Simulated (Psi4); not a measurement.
# H3O+ (oxonium): PBE/def2-TZVP (sweep point 6)

Aim: the vertical ionisation energy of H3O+ (oxonium) at PBE/def2-TZVP (sweep point 6), from 2 runs. 

Program for the calculation: Psi4 1.11.

4 further runs of the same task are left out: 4 set aside as unsound or not needed.

**1. Starting point**

H3O+: 4 atoms, total charge +1, spin state singlet. As SMILES, `[OH3+]`. Geometry: relaxed at GFN2-xTB.

Bond lengths: O1–H2 0.983 Å, O1–H3 0.983 Å, O1–H4 0.984 Å. Angles: H2–O1–H3 112.0°, H2–O1–H4 112.0°, H3–O1–H4 112.0°.

**2. A single-point energy at PBE/def2-TZVP (sweep point 6)**

The input, calc.inp:

```
memory 1.6 GB

molecule {
  1 1
  O      0.37048081    -0.11531109    -0.10752542
  H      0.40483603     1.73748979     0.03112379
  H     -0.78123168    -0.69281139    -1.44692550
  H      0.00591484    -0.92936731     1.52334602
  units bohr
  symmetry c1
}

set globals {
  basis def2-TZVP
  puream true
  scf_type pk
  dft_radial_points 99
  dft_spherical_points 590
  d_convergence 1e-08
  e_convergence 1e-08
}

energy('pbe')
```

Command:

```bash
$ psi4 calc.inp calc.out -n 1
```

calc.out, shortened:

```text
[...]
  Running in c1 symmetry.
[...]
  Nuclear repulsion =   13.886771319558083
[...]
  Multiplicity = 1
[...]
  Nalpha       = 5
  Nbeta        = 5
[...]
    Number of basis functions: 49
[...]
   @RKS iter   1:   -76.54734660418129    2.22590e-01   1.19558e-02 DIIS/ADIIS
[...]
   @RKS iter   8:   -76.65142751157265   -2.98428e-13   1.39867e-09 DIIS
[...]
    Orbital Energies [Eh]
    ---------------------
    Doubly Occupied:
       1A    -19.183311     2A     -1.360876     3A     -0.881453
       4A     -0.881352     5A     -0.685649
[...]
  @RKS Final Energy:   -76.65142751157265
   => Energetics <=
    Nuclear Repulsion Energy =             13.8867713195580826
    One-Electron Energy =                -128.4366120808845437
    Two-Electron Energy =                  47.2254971077034043
    DFT Exchange-Correlation Energy =      -9.3270838579495958
    Empirical Dispersion Energy =           0.0000000000000000
    VV10 Nonlocal Energy =                  0.0000000000000000
    Total Energy =                        -76.6514275115726491
[...]
 Multipole Moments:
 ------------------------------------------------------------------------------------
     Multipole            Electronic (a.u.)      Nuclear  (a.u.)        Total (a.u.)
 ------------------------------------------------------------------------------------
 L = 1.  Multiply by 2.5417464519 to convert [e a0] to [Debye]
 Dipole X            :          0.0068929           -0.6180902           -0.6111973
 Dipole Y            :         -0.0021490            0.1923788            0.1902298
 Dipole Z            :         -0.0019971            0.1793975            0.1774004
 Magnitude           :                                                    0.6642443
[...]
```

Wall time 2.9 s (1 thread of AMD EPYC 9R45 (Zen 5), shared host); peak memory 0.54 GiB.

**3. Doublet [H3O]2+, same level**

The input, job.inp:

```
memory 1600 mb

molecule molecule1 {
  2 2
  O      0.37048081    -0.11531109    -0.10752542
  H      0.40483603     1.73748979     0.03112379
  H     -0.78123168    -0.69281139    -1.44692550
  H      0.00591484    -0.92936731     1.52334602
  units au
  symmetry c1
}

set basis def2-TZVP
set reference uks
set puream true
set scf_type pk
set dft_radial_points 99
set dft_spherical_points 590
set d_convergence 1e-08
set e_convergence 1e-08
set maxiter 150

e_tot = energy('pbe')
print_variables()
```

Command:

```bash
$ psi4 job.inp job.out -n 1
```

job.out, shortened:

```text
[...]
  Running in c1 symmetry.
[...]
  Nuclear repulsion =   13.886771319558083
[...]
  Multiplicity = 2
[...]
  Nalpha       = 5
  Nbeta        = 4
[...]
    Number of basis functions: 49
[...]
   @UKS iter   1:   -75.73029965513504    1.03964e+00   3.05400e-03 DIIS/ADIIS
[...]
   @UKS iter   9:   -75.73971521886509   -1.13687e-13   1.42065e-09 DIIS
[...]
   @S^2 Observed:                7.522489432E-01
[...]
    Orbital Energies [Eh]
    ---------------------
    Alpha Occupied:
       1A    -19.783580     2A     -1.896481     3A     -1.377456
       4A     -1.377349     5A     -1.286541
    Alpha Virtual:
       6A     -0.641942     7A     -0.564952     8A     -0.564802
       9A     -0.309290    10A     -0.309288    11A     -0.308155
      12A     -0.244157    13A     -0.082814    14A     -0.082772
      15A     -0.040389    16A      0.240150    17A      0.240203
      18A      0.626933    19A      0.717748    20A      0.717774
      21A      0.800088    22A      1.006818    23A      1.006833
      24A      1.079499    25A      1.348748    26A      1.395270
[...]
  @UKS Final Energy:   -75.73971521886509
   => Energetics <=
    Nuclear Repulsion Energy =             13.8867713195580826
    One-Electron Energy =                -122.8408458873619793
    Two-Electron Energy =                  42.1535905557905721
    DFT Exchange-Correlation Energy =      -8.9392312068517654
    Empirical Dispersion Energy =           0.0000000000000000
    VV10 Nonlocal Energy =                  0.0000000000000000
    Total Energy =                        -75.7397152188650864
[...]
 Multipole Moments:
 ------------------------------------------------------------------------------------
     Multipole            Electronic (a.u.)      Nuclear  (a.u.)        Total (a.u.)
 ------------------------------------------------------------------------------------
 L = 1.  Multiply by 2.5417464519 to convert [e a0] to [Debye]
 Dipole X            :          0.0422516           -0.6180902           -0.5758386
 Dipole Y            :         -0.0132814            0.1923788            0.1790974
 Dipole Z            :         -0.0121586            0.1793975            0.1672389
 Magnitude           :                                                    0.6258074
[...]
```

Run time: 4.5 s. Hardware: 1 thread of AMD EPYC 9R45 (Zen 5), shared host; peak memory 0.54 GiB.

**4. Results**

At PBE/def2-TZVP (sweep point 6):

```
                                            quantity         value
                          singlet H3O+: total energy  -76.65143 Eh
                           singlet H3O+: HOMO energy     -18.66 eV
                           singlet H3O+: LUMO energy      -8.17 eV
                         singlet H3O+: HOMO–LUMO gap      10.49 eV
                       doublet [H3O]2+: total energy  -75.73972 Eh
 doublet [H3O]2+: HOMO energy (highest over α and β)     -35.01 eV
  doublet [H3O]2+: LUMO energy (lowest over α and β)     -30.76 eV
                               doublet [H3O]2+: ⟨S²⟩         0.752
vertical ionisation energy (to the doublet dication)     24.809 eV
```

Removing an electron at fixed nuclei costs 24.81 eV (572 kcal/mol). The negative HOMO energy of the first species, 18.66 eV, lies 6.15 eV below that difference.
